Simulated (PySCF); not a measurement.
# Gas-phase XPS of `C#CC[S@@](=O)[O-]`, computed

C3H3O2S (charge -1).
SMILES with atom numbers: `[CH:1]#[C:2][CH2:3][S@@:4](=[O:5])[O-:6]`

Computed, not measured: delta-SCF UKS SCAN, pcX-2 on the ionised atom, pcseg-1 elsewhere, spin-free X2C in PySCF. Binding energies are ΔSCF values: E(core-ionised, relaxed orbitals) − E(ground state) at a fixed geometry, referred to the vacuum level.

Task: Give the core binding energies atom by atom.

Result: 
```csv
atom(s),bonded to,level,binding energy (eV),above the level's lowest (eV),count
S4,"O (double bond), O and C",S 1s,2474.92,0.00,1
O5,S (double bond),O 1s,531.03,+0.01,1
O6,S,O 1s,531.02,0.00,1
C2,C (triple bond) and C,C 1s,286.32,+0.81,1
C3,"S, C and 2 H",C 1s,286.09,+0.58,1
C1,C (triple bond) and H,C 1s,285.51,0.00,1
```

The listed C 1s values span 0.81 eV, from C1 (bonded to C (triple bond) and H) to C2 (bonded to C (triple bond) and C).

The 2 O 1s values lie within 0.01 eV of each other; Gaussian lines of 0.5 eV full width would blend them into one maximum.

Task: Which photon energy gives electrons from O 1s of O5 a kinetic energy of 200 eV, and what is their de Broglie wavelength?

Result: hν = 531.03 + 200 = 731.03 eV, recoil neglected; λ = 12.264 Å/√(E/eV) = 0.87 Å.

Task: Which effective nuclear charge Zeff reproduces each element's mean 1s value in the hydrogen-like formula E = 13.606 eV × Zeff²?

Result: C (Z = 6): mean 286.0 eV, Zeff = 4.58, Z − Zeff = 1.42; O (Z = 8): mean 531.0 eV, Zeff = 6.25, Z − Zeff = 1.75; S (Z = 16): mean 2474.9 eV, Zeff = 13.49, Z − Zeff = 2.51. Means run over the listed sites, weighted by atom count.

Not every level is listed. The species carries charge -1, so core ionisation leaves a neutral species. The basis sets have no added diffuse functions. Isolated species at its PBE0-D3(BJ)/def2-SVP geometry (one conformer only). The geometry's basis has no diffuse functions, a weakness for an anion.

Conformer computed: `[CH:1]#[C:2][CH2:3][S@@:4](=[O:5])[O-:6]`: C2–C3–S4–O5 178°.

The PySCF run behind this (9 atoms in its input) needed 41 s (wall time) on one thread (processor not recorded).
